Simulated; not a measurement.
Consider the substitution at a C–F bond: `OC(O)F` + `C=N` → `C=NC(O)O` + H–F.

Isolated molecules relaxed with PBE0-D4/def2-TZVP; ΔE leaves out vibrations. CCSD(T)/CBS adds triple-zeta CCSD(T) − MP2 to the extrapolated MP2 energy (def2 sets, frozen cores). This one scheme is used for every species. DFT in def2-TZVPP. B3LYP here is the variant with VWN-RPA as its local correlation; programs differ in this. HSE06 is defined as in plane-wave codes. Each species was taken in one conformer, which may not be the lowest.

```tsv
level	ΔE (kcal/mol)	difference from CCSD(T)/CBS
PBE-D4	-2.2	1.1
revPBE-D4	-3.1	0.2
BLYP-D4	-1.6	1.7
r2SCAN-D4	-0.6	2.7
B97M-V	0.3	3.6
PBE0-D4	-1.7	1.6
B3LYP-D4	-1.0	2.3
r2SCANh-D4	-0.6	2.7
r2SCAN0-D4	-0.7	2.6
HSE06-D4	-1.7	1.6
BHLYP-D4	0.0	3.3
CAM-B3LYP-D4	-0.2	3.1
ωB97X-V	-0.1	3.2
ωB97M-V	-0.4	2.9
B2PLYP	-0.7	2.6
PBE-QIDH	-2.0	1.3
PBE	-1.1	2.2
revPBE	-0.1	3.2
BLYP	0.8	4.1
PBE0	-0.7	2.6
B3LYP	0.7	4.0
r2SCAN0	-0.3	3.0
HSE06	-0.8	2.5
CAM-B3LYP	0.8	4.1
LC-ωPBE	-0.2	3.1
RPA@PBE/def2-TZVPP	-0.6	2.7
HF/def2-SVP	5.9	9.2
MP2/def2-SVP	0.0	3.3
CCSD/def2-SVP	2.1	5.4
CCSD(T)/def2-SVP	1.5	4.8
HF/def2-TZVPP	3.9	7.2
MP2/def2-TZVPP	-4.2	-0.9
SCS-MP2/def2-TZVPP	-2.3	1.0
CCSD/def2-TZVPP	-1.2	2.1
CCSD(T)/def2-TZVPP	-2.0	1.3
HF/def2-QZVPP	3.8	7.1
MP2/def2-QZVPP	-4.9	-1.6
HF/CBS(def2)	3.8	7.1
MP2/CBS(def2)	-5.4	-2.1
CCSD/CBS(def2)	-2.4	0.9
CCSD(T)/CBS	-3.3	0
```

Largest T1 diagnostic among the species: 0.013.

In def2-TZVPP, CCSD(T) changes the Hartree–Fock value by −6.0 kcal/mol (the triples alone add −0.9 kcal/mol) and MP2 changes it by −8.1 kcal/mol. The D4 term adds −1.8 kcal/mol with B3LYP and −1.0 kcal/mol with PBE0; it sums over pairs of atoms, weighted by their polarisabilities, and B3LYP, whose exchange is more repulsive, gets the larger term. Leaving LDA and LC-ωPBE aside and taking each functional with its dispersion term where it has one, the values spread over 3.5 kcal/mol, from revPBE-D4 to B97M-V. LDA lies −2.4 kcal/mol from PBE without D4.

CCSD(T)/CBS has its own doubt, a few kJ/mol and more with outer-core shells, so smaller differences from it don't rank the levels.

Wall-clock times of runs on species here (2 to 10 atoms): BLYP-D4/def2-TZVPP single point (4 runs), 0.15 to 1.6 s each on 2 to 4 threads; CCSD(T)/def2-SVP single point (4 runs), 0.15 to 2.9 s each on 2 to 4 threads; LC-wPBE/def2-TZVPP single point (2 runs), 1.4 to 1.8 s each on 2 to 4 threads; r2SCAN-D4/def2-TZVPP single point (4 runs), 0.5 to 3.7 s each on 2 to 4 threads; CCSD(T)/def2-QZVPP single point (2 runs), 0.75 to 21 s each on 2 threads; PBE0-D4/def2-TZVP vibrational analysis (4 runs), 1.2 to 68 s each on 2 to 4 threads. They ran on Arm Neoverse V1 or Arm Neoverse V2 (where recorded). Some hosts were shared with other jobs. The program was a development build.
